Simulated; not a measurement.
Input file for the program: R-PBE/def2-TZVPPD on SiH4 (SMILES [SiH4]) with ghost functions, monomers drawn apart or pushed together. Files ending in .json are basis or fitting sets from the Basis Set Exchange.

Input:
```yaml
crystal:
  periodic: [false, false, false]
  atoms:
    - {symbol: Si, position_ang: [-0.22998723, 0.11148284, 6.76447098]}
    - {symbol: H, position_ang: [0.29836634, -1.19963598, 6.32683679]}
    - {symbol: H, position_ang: [-1.58391574, 0.31255235, 6.20217160]}
    - {symbol: H, position_ang: [0.66724227, 1.18947140, 6.29269234]}
    - {symbol: H, position_ang: [-0.30194919, 0.14381145, 8.24322768]}
basis:
  gaussian:
    orbitals: def2-TZVPPD.json
    ghost_atoms:
      - {symbol: C, position_ang: [0.08907237, -0.04279987, -0.04091320]}
      - {symbol: H, position_ang: [-0.95281287, 0.05251676, 0.26175068]}
      - {symbol: H, position_ang: [0.50384399, -0.96267908, 0.36889348]}
      - {symbol: H, position_ang: [0.14996931, -0.07019624, -1.12800003]}
      - {symbol: H, position_ang: [0.65536519, 0.80919831, 0.33271602]}
hamiltonian:
  xc: {name: PBE}
scf: {lower_state_search: off}
```

Task: Predict the final total energy.

Result: -291.7217 hartree.
